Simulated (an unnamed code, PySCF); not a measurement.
Species: C4H8N (charge 0, doublet). It need not be the lowest isomer of its formula. SMILES: [CH]1CC(C1)N
Structure (B3LYP-D3(BJ)/def2-TZVP (unnamed code) minimum search):
```xyz
13

C     -1.5300     0.2216     0.0210
C     -0.6733    -0.9781     0.2799
C      0.5469    -0.0127     0.3631
C     -0.3691     1.1582    -0.1032
N      1.6343    -0.3311    -0.5484
H     -2.5936     0.3469    -0.1251
H     -0.5887    -1.6690    -0.5686
H     -0.8892    -1.5695     1.1758
H      0.8648     0.1286     1.4034
H     -0.3731     2.0545     0.5258
H     -0.1420     1.4681    -1.1313
H      2.1041    -1.1830    -0.2605
H      2.3305     0.4069    -0.5457
```
Charge 0, spin multiplicity 2.


Quantity: enthalpy of formation at 298 K (from the atomisation energy, B3LYP-D3(BJ)/def2-TZVP harmonic zero-point and thermal terms from PySCF, and the atoms' enthalpies of formation in the G2/97 table; no spin-orbit terms, and no core term in the frozen-core levels), in kcal/mol. Valence correlation only, unless marked. Open shells are spin-unrestricted. No spin-orbit coupling. No relativistic terms. The coupled-cluster limit lacks core correlation, which all-electron functionals hold. CBS(X,Y): correlation extrapolated as X^-3; Hartree-Fock from the larger set. The bracket is a focal-point correction in the basis named.

| level | program | enthalpy of formation at 298 K (kcal/mol) |
|---|---|---|
| PBE0/6-31G* | unnamed code | 49.7 |
| PBE0/def2-TZVP | unnamed code | 49.0 |
| BHLYP/def2-TZVPD | unnamed code | 96.8 |
| RI-MP2/cc-pVTZ | unnamed code | 77.8 |
| RI-MP2/cc-pVQZ | unnamed code | 58.7 |
| SCS-MP2/6-31G* | unnamed code | 168.5 |
| RI-MP2/CBS(cc-pVTZ,cc-pVQZ)+[CCSD(T)-MP2]/cc-pVTZ | unnamed code | 61.0 |
